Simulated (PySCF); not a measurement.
**Gas-phase XPS of methylisothiocyanate, computed**

Methylisothiocyanate, C2H3NS.
Z-matrix (Å and degrees, GFN2-xTB geometry), rows numbered from 1:
```
C 
N   1  1.4048
C   2  1.1894  1  150.63
S   3  1.5573  2  169.98  1  -179.11
H   1  1.0929  2  110.70  3   -59.67
H   1  1.0905  2  107.83  3  -179.01
H   1  1.0929  2  110.64  3    61.73
```

Computed with delta-SCF UKS SCAN, pcX-2 on the ionised atom, pcseg-1 elsewhere, spin-free X2C (PySCF). These are vertical core ionisation energies against the vacuum level, from separate self-consistent calculations with and without the core hole.

List the computed XPS lines with their assignment.

| atom(s) | environment | level | binding energy (eV) | above the level's lowest (eV) | count |
| --- | --- | --- | --- | --- | --- |
| S4 | sulfur bonded to C | S 1s | 2476.93 | 0.00 | 1 |
| N2 | isothiocyanate nitrogen | N 1s | 405.57 | 0.00 | 1 |
| C3 | isothiocyanate carbon | C 1s | 293.11 | +0.30 | 1 |
| C1 | N-methyl carbon | C 1s | 292.81 | 0.00 | 1 |

The listed C 1s values span 0.30 eV, from C1 (bonded to N and 3 H) to C3 (bonded to N (double bond) and S (double bond)). Summing the Pauling electronegativity differences to the bonded atoms, each weighted by its formal bond order, gives -0.56 for the lowest site and +1.04 for the highest.

Which photon energy gives electrons from C 1s of C1 a kinetic energy of 200 eV, and what is their de Broglie wavelength?

hν = 292.81 + 200 = 492.81 eV, recoil neglected; λ = 12.264 Å/√(E/eV) = 0.87 Å.

Which effective nuclear charge Zeff reproduces each element's mean 1s value in the hydrogen-like formula E = 13.606 eV × Zeff²?

C (Z = 6): mean 293.0 eV, Zeff = 4.64, Z − Zeff = 1.36; N (Z = 7): mean 405.6 eV, Zeff = 5.46, Z − Zeff = 1.54; S (Z = 16): mean 2476.9 eV, Zeff = 13.49, Z − Zeff = 2.51. Means run over the listed sites, weighted by atom count.

Not every level is listed. Isolated species at its GFN2-xTB geometry, gas phase.

Time and hardware: the PySCF run behind this (7 atoms in its input) took 20 s of wall time on one thread (processor not recorded).
